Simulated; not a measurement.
# Two structures, one formula

The two ends of one reaction step of C3H4O2, singlet (PBE0-D4/def2-TZVP).

A:

H1  (-0.967, -2.237, 1.172)
O2  (-1.082, -1.280, 1.094)
C3  (-0.126, -0.848, 0.252)
C4  (-0.205, 0.614, 0.055)
C5  (0.655, 1.231, -0.743)
O6  (0.673, -1.587, -0.258)
H7  (-0.986, 1.143, 0.588)
H8  (1.423, 0.663, -1.258)
H9  (0.615, 2.301, -0.901)
(Å)

B:

H1  (0.125, -2.432, 0.331)
O2  (-1.383, -1.048, 1.293)
C3  (-0.516, -0.696, 0.537)
C4  (-0.309, 0.703, 0.123)
C5  (0.644, 1.099, -0.711)
O6  (0.359, -1.559, -0.011)
H7  (-1.013, 1.398, 0.565)
H8  (1.340, 0.391, -1.145)
H9  (0.752, 2.142, -0.983)
(Å)

Program: an electronic-structure code. Basis: def2-TZVPP. Cores are frozen in the correlated methods. B3LYP uses VWN-RPA correlation.

**Question.** Which structure is lower at CCSD(T), and by how much? (An estimate is asked for; the value comes from the calculation.)

**Answer.** By the calculation: A, by 0.32 kcal/mol (electronic energy, against the other); a gap this small isn't resolved in one triple-zeta basis. By their contacts, A is C₃H₄O₂ (C=CC(=O)O) and B is C₃H₄O₂ (C=CC(=O)O).

All methods give the same order:

| method | E(B) − E(A) (kcal/mol) |
| --- | --- |
| SPW92 | 0.39 |
| PBE-D4 | 0.42 |
| BLYP-D4 | 0.37 |
| r2SCAN-D4 | 0.39 |
| B97M-V | 0.36 |
| PBE0-D4 | 0.35 |
| B3LYP-D4 | 0.32 |
| r2SCAN0-D4 | 0.33 |
| BHLYP-D4 | 0.24 |
| CAM-B3LYP-D4 | 0.38 |
| wB97X-V | 0.47 |
| wB97M-V | 0.48 |
| B2PLYP | 0.36 |
| PBE-QIDH | 0.34 |
| RPA on PBE | 0.35 |
| HF | 0.23 |
| MP2 | 0.35 |
| CCSD | 0.27 |
| CCSD(T) | 0.32 |

The T1 diagnostic stays at or below 0.016. The restricted Hartree–Fock reference is unstable towards an unrestricted one at one or more of these structures.

For scale, one of the runs: CCSD(T)/def2-TZVPP, 211 basis functions, launched by `dft run in.yaml --threads 4 --pin off --events-out ev --progress --plain --max-ram 9574MiB`. Hardware: 4 CPU threads of an Arm Neoverse V2, shared host. Wall time 56 s; peak host memory 3.2 GiB.
